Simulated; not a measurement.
Born–Oppenheimer molecular dynamics of CH7AlO (10 atoms, charge 0, multiplicity 1). It starts at the highest image of a converged band. Of that band: Beside the main top the profile has a ripple of under 15 meV (maxima at images 1, 4), which may be a very shallow well or noise. A structure lower than the last end lies on the path between it and the top, so the climb from that side starts below the end, which may itself be a saddle point or a shallow side well. Neighbouring images differ by up to 1.4 eV, so the band resolves the path poorly. A vibrational analysis at the climbing image gives one clearly imaginary mode, 1284i cm⁻¹: a first-order saddle point.

Computed with RKS PBE-D4/6-31G*.

| Quantity | Value |
| --- | --- |
| ensemble | NVE (velocity Verlet) |
| time step | 0.5 fs |
| steps asked | 200 |
| starting velocities drawn for | 100 K |
| seed | 11028 |

First frame:

```xyz
10
Properties=species:S:1:pos:R:3
Al -0.085 -0.490 0.165
C -0.028 -0.096 2.248
H -0.623 -0.537 3.067
H 1.012 0.031 2.590
H -0.481 0.903 2.080
H 1.347 -0.346 -0.510
O -1.586 0.154 -0.418
H -1.835 -0.028 -1.341
H -0.220 -2.157 0.757
H -0.171 -1.426 1.556
```

(1) How far do the bonds stretch over the last three quarters of this one trajectory? (Pairs bonded in most of those frames.)

## Answers

(1) 
```
  bond  mean (Å)  spread (Å)  shortest  longest
Al1–H6     1.603       0.023      1.57     1.66
Al1–O7     1.750       0.029      1.70     1.79
Al1–H9     1.616       0.041      1.55     1.68
 C2–H3     1.104       0.024      1.05     1.16
 C2–H4     1.101       0.019      1.06     1.14
 C2–H5     1.105       0.025      1.06     1.15
C2–H10     1.119       0.073      1.01     1.24
 O7–H8     0.979       0.011      0.96     1.00
```

Mean temperature of the second half: 1189 K. The conserved energy stayed within 0.3 meV per atom of its start (net change -0.05 meV per atom), so the integration is sound. The kinetic energy rose, since the run started high on the potential surface and went downhill. It ends in pieces (AlH3O + CH4), so much of that is their flight and rotation, not heat. A run of 0.1 ps of so small a system gives no equilibrium averages. The orbitals stay closed-shell, which can raise the energy where a bond breaks towards radicals; this wasn't checked here.

Run time: 6.3 min on 1 thread of Arm Neoverse V1, on a shared host, peak memory 0.12 GiB.
